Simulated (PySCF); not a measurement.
# C4H11P (phosphorane, trimethylmethylene-): levels of theory compared

We compute a comparison of 6 runs (B2PLYP/6-31G*, BHLYP/6-31G*, M06-L/6-31G*, PBE0/6-31G*, revPBE/6-31G*, wB97X/6-31G*) of C4H11P (phosphorane, trimethylmethylene-). 

The calculation is run with PySCF 2.14.0.

## (1) The molecule

C4H11P: 16 atoms, total charge 0, spin state singlet. As SMILES, `C=P(C)(C)C`. Geometry: a GFN2-xTB relaxation, a rough one for these elements and not checked as a minimum.

Bond lengths: C1–P2 1.703 Å, P2–C3 1.824 Å, P2–C4 1.824 Å, P2–C5 1.885 Å, C1–H6 1.089 Å, C1–H7 1.089 Å, C3–H8 1.088 Å, C3–H9 1.089 Å, C3–H10 1.088 Å, C4–H11 1.089 Å, C4–H12 1.088 Å, C4–H13 1.088 Å, C5–H14 1.090 Å, C5–H15 1.087 Å, C5–H16 1.090 Å. Some angles: C1–P2–C3 108.6°, C1–P2–C4 108.6°, C1–P2–C5 131.2°, C3–P2–C4 105.1°, C3–P2–C5 100.4°, C4–P2–C5 100.3°, P2–C1–H6 111.0°, P2–C1–H7 110.8°, P2–C3–H8 111.3°, P2–C3–H9 109.0°.

## (2) The energy at B2PLYP/6-31G(d) (spherical functions) (run 1)

Contents of geometry.xyz:

```xyz
16
C4H11P
C      0.550920     1.442100    -1.297610
P      0.027620     0.242560    -0.207460
C      0.909800     0.469000     1.372950
C      0.572570    -1.384370    -0.827030
C     -1.694600    -0.194870     0.423000
H      0.314210     2.438250    -0.925890
H      0.116800     1.284150    -2.284260
H      0.707320    -0.350430     2.060160
H      0.592490     1.407710     1.824020
H      1.973760     0.527850     1.153110
H     -0.006610    -1.640340    -1.712710
H      0.440760    -2.157550    -0.072390
H      1.620980    -1.298310    -1.104950
H     -2.328300    -0.413780    -0.436390
H     -1.695150    -1.047100     1.098280
H     -2.102560     0.675140     0.937170
```

Contents of job.py:

```python
from pyscf import gto, dft, mp

system = gto.Mole()
system.atom = 'geometry.xyz'
system.spin = 0
system.max_memory = 1860
system.basis = '6-31g*'
system.verbose = 3
system.build()

myscf = dft.RKS(system)
myscf.xc = '0.53*HF + 0.47*B88, 0.73*LYP'
myscf.conv_tol = 1e-10
myscf.grids.level = 5
myscf.kernel()
if not myscf.converged:
    myscf = myscf.newton().run(myscf.mo_coeff, myscf.mo_occ)

pt = mp.MP2(myscf, frozen=9).run()
e_final = myscf.e_tot + 0.27 * pt.e_corr
print('PT2 part  %.8f' % (0.27 * pt.e_corr))
print(f'total energy: {e_final:.8f} hartree')
```

Started as:

```
$ OMP_NUM_THREADS=1 python job.py
```

Log:

```text
converged SCF energy = -499.748705390908
E(RMP2) = -500.53030884876  E_corr = -0.781603457852091
E(SCS-RMP2) = -500.528054294866  E_corr = -0.779348903958034
PT2 part  -0.21103293
total energy: -499.95973832 hartree
```

Wall time 39 s (1 thread of Arm Neoverse V1, shared host); peak memory 0.5 GiB.

## (3) The energy at BHLYP/6-31G(d) (spherical functions) (run 2)

Contents of run.py:

```python
# C=P(C)(C)C
from pyscf import gto, dft

mol = gto.M(
    atom=[
    ('C', (0.550920, 1.442100, -1.297610)),
    ('P', (0.027620, 0.242560, -0.207460)),
    ('C', (0.909800, 0.469000, 1.372950)),
    ('C', (0.572570, -1.384370, -0.827030)),
    ('C', (-1.694600, -0.194870, 0.423000)),
    ('H', (0.314210, 2.438250, -0.925890)),
    ('H', (0.116800, 1.284150, -2.284260)),
    ('H', (0.707320, -0.350430, 2.060160)),
    ('H', (0.592490, 1.407710, 1.824020)),
    ('H', (1.973760, 0.527850, 1.153110)),
    ('H', (-0.006610, -1.640340, -1.712710)),
    ('H', (0.440760, -2.157550, -0.072390)),
    ('H', (1.620980, -1.298310, -1.104950)),
    ('H', (-2.328300, -0.413780, -0.436390)),
    ('H', (-1.695150, -1.047100, 1.098280)),
    ('H', (-2.102560, 0.675140, 0.937170)),
],
    verbose=3,
    max_memory=1860,
    basis='6-31g*',
)

mf = dft.RKS(mol)
mf.xc = 'bhandhlyp'
mf.grids.level = 5
mf.conv_tol = 1e-10
mf.kernel()
if not mf.converged:
    mf = mf.newton().run(mf.mo_coeff, mf.mo_occ)

e_final = mf.e_tot
print('E(%s) = %.9f' % ('BHLYP', e_final))
```

Started as:

```
$ OMP_NUM_THREADS=1 python run.py
```

Log:

```text
converged SCF energy = -500.209366794378
E(BHLYP) = -500.209366794
```

Wall time 38 s (1 thread of Arm Neoverse V1, shared host); peak memory 0.5 GiB.

Runs 3 to 5 aren't shown in full; the table further down has their settings and results.

## (4) A single-point energy at wB97X/6-31G(d) (spherical functions) (run 6)

run.py, as its differences from that of step 3:

```diff
@@ -1,2 +1 @@
-# C=P(C)(C)C
 from pyscf import gto, dft
@@ -22,4 +21,6 @@
 ],
+    charge=0,
     verbose=3,
     max_memory=1860,
+    spin=0,
     basis='6-31g*',
@@ -27,11 +28,11 @@
 
-mf = dft.RKS(mol)
-mf.xc = 'bhandhlyp'
-mf.grids.level = 5
-mf.conv_tol = 1e-10
-mf.kernel()
-if not mf.converged:
-    mf = mf.newton().run(mf.mo_coeff, mf.mo_occ)
+ks = dft.RKS(mol)
+ks.xc = 'wb97x'
+ks.conv_tol = 1e-10
+ks.grids.level = 5
+ks.kernel()
+if not ks.converged:
+    ks = ks.newton().run(ks.mo_coeff, ks.mo_occ)
 
-e_final = mf.e_tot
-print('E(%s) = %.9f' % ('BHLYP', e_final))
+e_final = ks.e_tot
+print('E(%s) = %.9f' % ('WB97X', e_final))
```

Started as:

```
$ OMP_NUM_THREADS=1 python run.py
```

Log:

```text
converged SCF energy = -500.277203050863
E(WB97X) = -500.277203051
```

Run time: 68 s. Hardware: 1 thread of Arm Neoverse V1, shared host; peak memory 0.5 GiB.

## (5) The series

| run | level | frozen core orbitals | energy (Eh) | dipole moment (D) | HOMO energy (eV) | LUMO energy (eV) | wall time |
| --- | --- | --- | --- | --- | --- | --- | --- |
| 1 | B2PLYP/6-31G* (spherical functions) | 9 | -499.959738 | 3.31 | -5.70 | 3.21 | 39 s |
| 2 | BHLYP/6-31G* (spherical functions) | – | -500.209367 | 3.29 | -5.78 | 2.89 | 38 s |
| 3 | M06-L/6-31G* (spherical functions) | – | -500.293993 | 3.04 | -3.95 | 1.50 | 86 s |
| 4 | PBE0/6-31G* (spherical functions) | – | -499.994551 | 3.17 | -4.79 | 2.01 | 38 s |
| 5 | revPBE/6-31G* (spherical functions) | – | -500.203312 | 3.01 | -3.58 | 1.21 | 40 s |
| 6 | wB97X/6-31G* (spherical functions) | – | -500.277203 | 3.29 | -7.07 | 4.09 | 68 s |

## (6) What came out

| quantity | value |
| --- | --- |
| run 6: total energy | -500.27720 Eh |
| run 6: dipole moment | 3.29 D |
| run 6: HOMO energy | -7.07 eV |
| run 6: LUMO energy | 4.09 eV |
| run 6: HOMO–LUMO gap | 11.16 eV |

In words: The dipole moment runs from 3.01 D (revPBE/6-31G*) to 3.31 D (B2PLYP/6-31G*). A double hybrid's value is that of its SCF part. The HOMO–LUMO gap runs from 4.79 eV (revPBE/6-31G*) to 11.16 eV (wB97X/6-31G*). Totals of different functionals can't be ranked against each other. All runs together took 5.2 min, the longest 86 s.
